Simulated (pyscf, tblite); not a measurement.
## Routes from `[CH3][CH2][Zn][OH]`

Candidate steps break at most two bonds and form at most two, except row 1, which breaks three (C–H, C–Zn and Zn–O) and forms one (O–H). Each was searched with GFN2-xTB (tblite) first. Structures and frequencies: ωB97X-D3(BJ)/def2-SVP in PySCF. Energies: ωB97M-D3(BJ)/def2-TZVP, eV, from the reactant's lowest structure found (a soft mode of 26i cm⁻¹ is left in it), singlet surface; ΔG‡ with ideal gas, 1 atm, RRHO with modes under 100 cm⁻¹ raised to 100, one conformer, R ln 2 for chiral ones without a mode under 150 cm⁻¹.

```tsv
products	type	ΔE‡	ΔE	ΔG‡ 298 K	ΔG‡ 900 K	ν‡ (cm⁻¹)
H₂C=CH₂ + Zn [singlet] + H₂O	multi-bond step	3.11	+1.35	3.00	3.12	1629i
H₂C=CH₂ + HO–ZnH	elimination	4.08	+1.19	3.90	3.94	1378i
H₃C–CH₃ + O=Zn	elimination	4.46	+3.70	4.33	4.37	138i
```

Row 1: On the product side the descent ends in a complex (not fully relaxed), 0.19 eV under the separated species and 1.75 eV under the saddle at ωB97X-D3(BJ)/def2-TZVP. Row 2: On the product side the descent ends in a complex, 0.30 eV under the separated species and 3.16 eV under the saddle at ωB97X-D3(BJ)/def2-TZVP. 

Candidates for which no direct saddle was found, with how the search ended (this doesn't prove that none exists):
- CH₄ + :HC–Zn–OH: saddle found joins the same species on both sides

Plain bond fissions and candidates not yet searched are not listed, and one of them may be faster. Each barrier is that of the saddle found; lower ones may exist. The closed-shell references of the saddles in rows 1 and 3 and of O=Zn are unstable towards spin polarisation; treat their single-reference values with care. Elements up to Kr have no core potential and no relativistic terms here.
